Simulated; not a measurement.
Input for the program: R-CCSD(T)/aug-cc-pV(D+d)Z on Si2H6 (SMILES [SiH3][SiH3]). Files ending in .json are basis or fitting sets from the Basis Set Exchange.

Input:
```yaml
crystal:
  periodic: [false, false, false]
  atoms:
    - {symbol: Si, position_ang: [1.05887991, 0.45347875, 4.16453342]}
    - {symbol: Si, position_ang: [-1.12660574, -0.29619387, 3.76817541]}
    - {symbol: H, position_ang: [1.78718792, -0.52480547, 5.00905104]}
    - {symbol: H, position_ang: [1.02944909, 1.75722643, 4.87169384]}
    - {symbol: H, position_ang: [1.79857404, 0.62267042, 2.89152055]}
    - {symbol: H, position_ang: [-1.10975219, -1.60765492, 3.07706994]}
    - {symbol: H, position_ang: [-1.86694586, 0.67584700, 2.92875420]}
    - {symbol: H, position_ang: [-1.84534063, -0.45123759, 5.05689652]}
basis:
  gaussian:
    orbitals: aug-cc-pV_D+d_Z.json
magnetization: {spin_polarized: false}
correlation: {method: ccsd_t, electrons: outside_noble_gas}
scf: {lower_state_search: off}
```

Problem. Predict the final total energy.

Solution. -581.6368 hartree (reference determinant -581.3527, T1 diagnostic 0.013).

Problem. How many basis functions does it have, and what does it roughly cost on one machine?

Solution. 118 functions; about 9 core-seconds (a rough figure).
